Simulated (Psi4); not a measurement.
# C4H8O (SMILES CCC(C)=O): r2SCAN/6-31G(d) (spherical functions)

Aim: the energy change on altering one bond length of C4H8O at r2SCAN/6-31G* (spherical functions), from 2 runs. 

Program for the calculation: Psi4 1.11.

**1. The system as given**

C4H8O has 13 atoms, charge 0, and is taken as a singlet. SMILES: `CCC(C)=O`. The shape is that of a PBE0-D4/def2-TZVP optimisation.

Bond lengths: C1–C2 1.527 Å, C2–C3 1.512 Å, C3–C4 1.505 Å, C3–O5 1.206 Å, C1–H6 1.091 Å, C1–H7 1.092 Å, C1–H8 1.093 Å, C2–H9 1.094 Å, C2–H10 1.092 Å, C4–H11 1.093 Å, C4–H12 1.095 Å, C4–H13 1.088 Å. Some angles: C1–C2–C3 110.3°, C2–C3–C4 116.7°, C2–C3–O5 121.3°, C4–C3–O5 121.9°, C1–C2–H9 109.9°, C1–C2–H10 110.0°, C3–C2–H9 110.1°, C3–C2–H10 107.8°, C2–C1–H6 110.6°, C2–C1–H7 110.5°.

**2. A single-point energy at r2SCAN/6-31G(d) (spherical functions)**

File c4h8o.inp:

```
memory 1600 MB

molecule {
  C
  C 1 1.527326
  C 2 1.51177 1 110.31422
  C 3 1.505219 2 116.7423 1 -88.75306
  O 3 1.206311 4 121.92931 2 -178.84759
  H 1 1.091434 2 110.63073 3 -179.20269
  H 1 1.091604 6 108.18219 2 -121.17911
  H 1 1.092855 6 107.66916 7 -116.55654
  H 2 1.094108 3 110.14589 5 -148.40196
  H 2 1.091555 9 108.67653 3 -117.87651
  H 4 1.093103 3 111.04291 5 -132.96884
  H 4 1.094728 11 106.74172 3 118.59866
  H 4 1.088346 11 110.32396 12 118.64773
  symmetry c1
}

set {
  basis                6-31G*
  puream               true
  e_convergence        1e-09
  d_convergence        1e-08
  scf_type             pk
  dft_radial_points    99
  dft_spherical_points 590
}

E = energy('r2scan')
```

Launch:

```console
$ psi4 c4h8o.inp c4h8o.out -n 1
```

c4h8o.out:

```text
Psi4 1.11 release

   => Loading Basis Set <=

    Name: 6-31G*
    Role: ORBITAL
    Keyword: BASIS

         ---------------------------------------------------------
                                   SCF
                              RKS Reference
                        1 Threads,   1525 MiB Core
         ---------------------------------------------------------

  ==> Geometry <==

    Molecular point group: c1
    Full point group: C1

    Geometry (in Angstrom), charge = 0, multiplicity = 1:

       Center              X                  Y                   Z               Mass
    ------------   -----------------  -----------------  -----------------  -----------------
         C            0.065362197559     1.102830667473    -1.610891080523    12.000000000000
         C            0.065362197559     1.102830667473    -0.083565080523    12.000000000000
         C            0.065362197559    -0.314911473325     0.441273709112    12.000000000000
[... 9 lines of this table left out ...]
         H           -1.163289263079    -2.027035809604     0.831178377222     1.007825032230

  Running in c1 symmetry.

  Rotational constants: A =      0.25544  B =      0.12823  C =      0.10196 [cm^-1]
  Rotational constants: A =   7658.04101  B =   3844.29652  C =   3056.81124 [MHz]
  Nuclear repulsion =  176.998017222249644

[... 72 lines left out ...]
    Weights Tolerance      =       1.00E-15
[... 49 lines left out ...]
   @RKS iter SAD:  -231.64905742897503   -2.31649e+02   0.00000e+00
[... 1 line left out ...]
   @RKS iter   2:  -231.70250111697567    2.17764e-01   1.28381e-02 ADIIS/DIIS
[... 1 line left out ...]
   @RKS iter   4:  -232.31469728828242   -2.88069e-02   8.56479e-04 ADIIS/DIIS
[... 1 line left out ...]
   @RKS iter   6:  -232.31705400213662   -1.05018e-04   5.40174e-05 DIIS
[... 1 line left out ...]
   @RKS iter   8:  -232.31706506525524   -3.72546e-07   2.67531e-06 DIIS
[... 1 line left out ...]
   @RKS iter  10:  -232.31706509366316   -1.73074e-09   1.80894e-07 DIIS
[... 1 line left out ...]
   @RKS iter  12:  -232.31706509378796   -7.10543e-13   1.10395e-08 DIIS
[... 1 line left out ...]
  Energy and wave function converged.
[... 27 lines left out ...]
    Final Occupation by Irrep:
              A
    DOCC [    20 ]
    NA   [    20 ]
    NB   [    20 ]

  @RKS Final Energy:  -232.31706509378816

   => Energetics <=

    Nuclear Repulsion Energy =            176.9980172222496435
    One-Electron Energy =                -664.3463255846368156
    Two-Electron Energy =                 288.2009811370350008
    DFT Exchange-Correlation Energy =     -33.1697378684359947
    Empirical Dispersion Energy =           0.0000000000000000
    VV10 Nonlocal Energy =                  0.0000000000000000
    Total Energy =                       -232.3170650937881589

Computation Completed

Properties will be evaluated at   0.000000,   0.000000,   0.000000 [a0]

Properties computed using the SCF density matrix

 Multipole Moments:

 ------------------------------------------------------------------------------------
     Multipole            Electronic (a.u.)      Nuclear  (a.u.)        Total (a.u.)
 ------------------------------------------------------------------------------------

 L = 1.  Multiply by 2.5417464519 to convert [e a0] to [Debye]
 Dipole X            :          3.3224903           -4.2173181           -0.8948278
 Dipole Y            :         -2.4771316            3.0339617            0.5568300
 Dipole Z            :          2.8185609           -3.0823869           -0.2638260
 Magnitude           :                                                    1.0864533

 ------------------------------------------------------------------------------------

	total time  =         61 seconds =       1.02 minutes

    Psi4 run time: 0:01:00.71
```

Wall time 62 s (1 thread of Intel Xeon Platinum 8488C (Sapphire Rapids), shared host); peak memory 1 GiB.

**3. The distorted shape: energy and forces at r2SCAN/6-31G(d) (spherical functions)**

File job.py:

```python
import psi4

psi4.set_memory(1600000000)
psi4.set_num_threads(1)
psi4.set_output_file('c4h8o.out', False)

geom = psi4.geometry("""
C     -1.520461     1.207196    -0.689447
C      0.104000     0.866600     0.400200
C      0.917600    -0.253800    -0.206600
C      0.580900    -1.652300     0.236700
O      1.778900    -0.032900    -1.021800
H     -2.104661     2.024896    -0.263647
H     -1.246061     1.480096    -1.710147
H     -2.166661     0.327096    -0.736147
H     -0.181700     0.612400     1.425300
H      0.731300     1.759600     0.423400
H     -0.499800    -1.816400     0.230900
H      0.914800    -1.787200     1.270500
H      1.077500    -2.382200    -0.399800
symmetry c1
""")

psi4.set_options({
    'basis': '6-31G*',
    'puream': True,
    'e_convergence': 1e-09,
    'd_convergence': 1e-08,
    'scf_type': 'pk',
    'dft_radial_points': 99,
    'dft_spherical_points': 590,
})

energy_value, wavefunction = psi4.gradient('r2scan', molecule=geom, return_wfn=True)
psi4.oeprop(wavefunction, 'MULLIKEN_CHARGES', 'LOWDIN_CHARGES', 'DIPOLE', title='R2SCAN')
print('gradient / Eh bohr^-1')
print(energy_value.np.round(6))
print(f'energy = {wavefunction.energy():.10f} Eh')
```

Launch:

```console
$ python job.py
```

c4h8o.out:

```text
Psi4 1.11 release

gradient() will perform analytic gradient computation.

   => Loading Basis Set <=

    Name: 6-31G*
    Role: ORBITAL
    Keyword: BASIS

         ---------------------------------------------------------
                                   SCF
                              RKS Reference
                        1 Threads,   1525 MiB Core
         ---------------------------------------------------------

  ==> Geometry <==

    Molecular point group: c1
    Full point group: C1

    Geometry (in Angstrom), charge = 0, multiplicity = 1:

       Center              X                  Y                   Z               Mass
    ------------   -----------------  -----------------  -----------------  -----------------
         C           -1.880386601922     1.183518866219    -0.422838749993    12.000000000000
         C           -0.255925601922     0.842922866219     0.666808250007    12.000000000000
         C            0.557674398078    -0.277477133781     0.060008250007    12.000000000000
[... 9 lines of this table left out ...]
         H            0.717574398078    -2.405877133781    -0.133191749993     1.007825032230

  Running in c1 symmetry.

[... 126 lines left out ...]
   @RKS iter SAD:  -231.31853052633392   -2.31319e+02   0.00000e+00
[... 2 lines left out ...]
   @RKS iter   3:  -232.22014111787129   -4.75820e-01   3.79169e-03 ADIIS/DIIS
[... 2 lines left out ...]
   @RKS iter   6:  -232.26631078581951   -3.49573e-05   5.71532e-05 DIIS
[... 2 lines left out ...]
   @RKS iter   9:  -232.26632529576980   -1.14821e-07   1.29391e-06 DIIS
[... 2 lines left out ...]
   @RKS iter  12:  -232.26632530232939   -2.35332e-11   1.74959e-08 DIIS
[... 29 lines left out ...]
    Final Occupation by Irrep:
[... 10 lines left out ...]
    One-Electron Energy =                -648.9610666942728585
[... 2 lines left out ...]
    Empirical Dispersion Energy =           0.0000000000000000
[... 16 lines left out ...]
 Dipole X            :          5.0359041           -5.9505077           -0.9146036
[... 93 lines left out ...]
    Weights Tolerance      =       1.00E-15
[... 8 lines left out ...]
      13       -0.001794670742     0.001914629756     0.001562313411

	total time  =          8 seconds =       0.13 minutes

Properties will be evaluated at   0.000000,   0.000000,   0.000000 [a0]

Properties computed using the R2SCAN density matrix

 Multipole Moments:

 ------------------------------------------------------------------------------------
     Multipole            Electronic (a.u.)      Nuclear  (a.u.)        Total (a.u.)
 ------------------------------------------------------------------------------------

 L = 1.  Multiply by 2.5417464519 to convert [e a0] to [Debye]
 Dipole X            :          5.0359041           -5.9505077           -0.9146036
 Dipole Y            :         -0.1421364            0.0267938           -0.1153426
 Dipole Z            :         -1.5797912            2.2211973            0.6414061
 Magnitude           :                                                    1.1230341

 ------------------------------------------------------------------------------------
  Mulliken Charges: (a.u.)
   Center  Symbol    Alpha    Beta     Spin     Total
       1     C     3.27240  3.27240  0.00000 -0.54480
       2     C     3.20727  3.20727  0.00000 -0.41453
       3     C     2.77799  2.77799  0.00000  0.44402
[... 9 lines of this table left out ...]
      13     H     0.39559  0.39559  0.00000  0.20881

   Total alpha = 20.00000, Total beta = 20.00000, Total charge =  0.00000

  Lowdin Charges: (a.u.)
   Center  Symbol    Alpha    Beta     Spin     Total
       1     C     3.19290  3.19290  0.00000 -0.38581
       2     C     3.13762  3.13762  0.00000 -0.27525
       3     C     2.94707  2.94707  0.00000  0.10586
[... 9 lines of this table left out ...]
      13     H     0.42240  0.42240  0.00000  0.15520

  Total alpha = 20.00000, Total beta = 20.00000, Total charge =  0.00000
```

The script printed:

```text
gradient / Eh bohr^-1
[[-0.042297  0.0094   -0.028997]
 [ 0.042403 -0.006175  0.029693]
 [ 0.02351  -0.001927 -0.003048]
 [ 0.001306  0.001929 -0.002521]
 [-0.018795 -0.004841  0.014842]
 [-0.00701  -0.001872 -0.008408]
 [-0.011142  0.001116 -0.002223]
 [-0.007031  0.005946 -0.006111]
 [ 0.011436 -0.001426  0.001616]
 [ 0.007043 -0.00629   0.006825]
 [ 0.003033  0.000489 -0.000175]
 [-0.000663  0.001715 -0.003031]
 [-0.001795  0.001915  0.001562]]
energy = -232.2663253023 Eh
```

Run time: 68 s. Hardware: 1 thread of Intel Xeon Platinum 8488C (Sapphire Rapids), shared host; peak memory 1.1 GiB.

**4. Outcome**

Level: r2SCAN/6-31G* (spherical functions).

| quantity | value |
| --- | --- |
| first shape: total energy | -232.31707 Eh |
| first shape: dipole moment | 2.76 D |
| first shape: HOMO energy | -5.50 eV |
| first shape: LUMO energy | -0.94 eV |
| first shape: HOMO–LUMO gap | 4.55 eV |
| distorted shape: total energy | -232.26633 Eh |
| distorted shape: dipole moment | 2.85 D |
| distorted shape: HOMO energy | -5.48 eV |
| distorted shape: LUMO energy | -1.42 eV |
| distorted shape: HOMO–LUMO gap | 4.06 eV |
| distorted shape: largest force on an atom | 2.681 eV/Å |
| energy change with the C1–C2 bond stretched from 1.527 to 1.985 Å | 1.381 eV |

**Reading.** One bond (distorted shape) is far stretched, which a spin-restricted single reference describes badly; a broken-symmetry solution may lie lower. With the C1–C2 bond stretched from 1.527 to 1.985 Å the energy rises by 1.38 eV (32 kcal/mol). The first shape isn't relaxed at this level, so the change isn't measured from a minimum.
